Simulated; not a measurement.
## What a trial cell of TaRe relaxes into

Level of theory: DFT PBE, scalar-relativistic, plane waves, PAW.

The start puts TaRe on the CrB structure type (Cmcm, No. 63), with Ta in place of Cr, Re in place of B, at a guessed volume.

The final relaxation ran on this input, with the default PAW datasets:

```yaml
crystal:
  lattice:
    - [2.1333193167, -5.293735975, 0.0]
    - [2.1333193167, 5.293735975, 0.0]
    - [0.0, 0.0, 3.1255570977]
  atoms:
    - { symbol: Ta, position: [0.8512099921, 0.1487900079, 0.25] }
    - { symbol: Ta, position: [0.1487900079, 0.8512099921, 0.75] }
    - { symbol: Re, position: [0.5959498789, 0.4040501211, 0.25] }
    - { symbol: Re, position: [0.4040501211, 0.5959498789, 0.75] }
basis:
  ecutwfc: 420
kpoints:
  mp_grid: { grid: [12, 12, 14] }
hamiltonian:
  xc: pbe
scf:
  occupations: { method: gaussian, width: 0.1 }
output:
  forces: true
  stress: true
  eigenvalues: true
relax:
  adjacent_minimum: "off"
  f_tol: 0.01
  max_steps: 80
  cell: { stress_tol: 0.05 }
```

Launched as:

```bash
dft run input.yaml --threads 1 --pin off --max-ram 2560MiB --backend cpu --events-out ev --progress --plain --runs-dir out
```

It took 4.8 min on 1 thread of Intel(R) Xeon(R) Platinum 8375C CPU @ 2.90GHz (Ice Lake), with other jobs on the host, peak memory 0.89 GiB.

The program printed at the end:

```
SCF converged after 8 iterations
Free energy (F): -41600.059504 eV
Harris-Foulkes:  -41600.059504 eV  (|F-HF|=1.46e-11)
Internal energy: -41600.046346 eV  (E = F + TS)
E sigma→0 (E₀):  -41600.052925 eV
Entropy (-TS):   -0.013158 eV (-3.290 meV/atom)
Fermi energy:    19.558901 eV
--- Per-component energies (eV) ---
  E_band       = -472.038518
  E_kinetic    = 1810.873167
  E_local      = -3130.393213  (includes V_loc(G=0)·N_el)
  E_nonlocal   = 128.841340
  E_hartree    = 1123.112730
  E_xc         = -1243.014913
  E_vxc        = -1013.833615  (∫ρ·V_xc dr)
  E_paw        = -34111.830009  (= ΣΔE_a)
  E_vpaw       = -513.751760  (= ΣTr[D̂ρ^β])
  E_aug_tail   = 0.000103  (compensation charges beyond the density's cutoff)
  E_ewald      = -6177.635551
  E_smearing   = -0.013158  (= −TS)
  E_closure    = 0.000000  (closes the sum)
  Σ components = -41600.059504   (vs F -41600.059504, Δ=0.00e0)
--- Forces (eV/Å), atoms counted from 1 ---
  atom   1  Ta     0.00000000     0.00032386     0.00000000
  atom   2  Ta     0.00000000    -0.00032386     0.00000000
  atom   3  Re     0.00000000    -0.00007854     0.00000000
  atom   4  Re     0.00000000     0.00007854     0.00000000
  max |Σ_I F_I| component: 6.94e-18 eV/Å
--- Stress (GPa, compression-positive) ---
       -0.009786       0.000000       0.000000
        0.000000      -0.017600       0.000000
        0.000000       0.000000      -0.004050
  P = ⅓ Tr σ = -0.0105 GPa (-0.105 kbar)
--- Relaxed structure (7 steps of the walk, 5 accepted, 1 SCFs on fresh bases) ---
  F+E_penalty+E_count = -41600.05950433 eV   max|allowed force component| = 3.239e-4 eV/Å   (the final SCF, on the basis selected at the relaxed cell)
  cell:  # Å, volume = 70.5727 Å³
    - [2.145458, -5.255301, 0.000000]
    - [2.145458, 5.255301, 0.000000]
    - [0.000000, 0.000000, 3.129601]
  atoms:
    - { symbol: Ta, position: [0.853694, 0.146306, 0.25] }
    - { symbol: Ta, position: [0.146306, 0.853694, 0.75] }
    - { symbol: Re, position: [0.596134, 0.403866, 0.25] }
    - { symbol: Re, position: [0.403866, 0.596134, 0.75] }
```

Absolute energies hang on the potentials; compare differences alone.

The result has space group Cmcm (No. 63). Ta has 5 Re at 2.71 Å, 2 Ta at 3.13 Å, 2 Re at 3.33 Å and 6 Ta at 3.44–3.45 Å; around Re lie 2 Re at 2.56 Å, 5 Ta at 2.71 Å, 2 Re at 3.13 Å and 2 Ta at 3.33 Å.

Against the elements it lies at 0.15 eV/atom. Energies over the elements count from the elements' standard structures at the same level, with no empirical corrections.

For metals, differences of a few meV/atom aren't resolved. Spin–orbit coupling is left out.

Symmetry constrained the relaxation, so the result can be a saddle point.